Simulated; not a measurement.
`BO[SiH3]` + `O[SiH3]` → `[SiH3]O[SiH3]` + `BO` at 298.15 K and 1 bar (ligand exchange at the Si–O bond).

Program: an electronic-structure code. Geometries: PBE0-D4/def2-TZVP. ΔE: electronic, gas phase. CBS: MP2 limit from def2 TZ/QZ plus the TZ coupled-cluster correction, frozen cores. This one scheme is used for every species.

```csv
species,CCSD(T)/CBS energy (Eh),H − E (kJ/mol),S (J/(mol·K))
`BO[SiH3]`,-392.11480,149.0,292.2
`O[SiH3]`,-366.69042,113.5,257.8
`[SiH3]O[SiH3]`,-657.01000,162.1,332.2
`BO`,-101.80414,103.5,230.4
```

H − E and S are ideal-gas, rigid-rotor, harmonic terms from PBE0-D4/def2-TZVP. 1 Eh = 2625.50 kJ/mol, R = 8.31446 J/(mol·K).

**Question.** By hand: ΔE, ΔH, ΔS and ΔG.

**Answer.** ΔE = (-657.01000) + (-101.80414) − (-392.11480) − (-366.69042) = -0.00892 Eh = -23.4 kJ/mol. Δ(H − E) = 162.1 + 103.5 − 149.0 − 113.5 = 3.1, so ΔH = -20.3 kJ/mol. ΔS = 332.2 + 230.4 − 292.2 − 257.8 = 12.6 J/(mol·K). ΔG = -20.3 − 298.15 × (12.6)/1000 = -24.1 kJ/mol.

**Question.** By hand: the equilibrium constant, and the temperature at which ΔG would vanish if ΔH and ΔS stayed fixed.

**Answer.** log₁₀ K = −ΔG/(RT ln 10) = 4.2. ΔH and −TΔS have one sign here, so there is no such temperature.

The number of gas molecules stays the same, so ΔS is small and ΔH decides. A doubt of 5 kJ/mol in ΔE shifts log₁₀ K by 0.9 here. Modes under 60 cm⁻¹, often nearly free rotors, make the harmonic entropy too high. These are equilibria of isolated gas molecules and say nothing of rates. Largest T1 diagnostic: 0.014 (customary marks: 0.02 for closed shells, 0.045 for open ones).

Wall-clock times of runs on species here (5 to 9 atoms): PBE0-D4/def2-TZVP relaxation (4 runs), 3.9 to 10 s each; PBE0-D4/def2-TZVP vibrational analysis (4 runs), 13 to 40 s each. They ran on 2 to 4 threads of Arm Neoverse V2 (where recorded). Some hosts were shared, and the program was a development build.
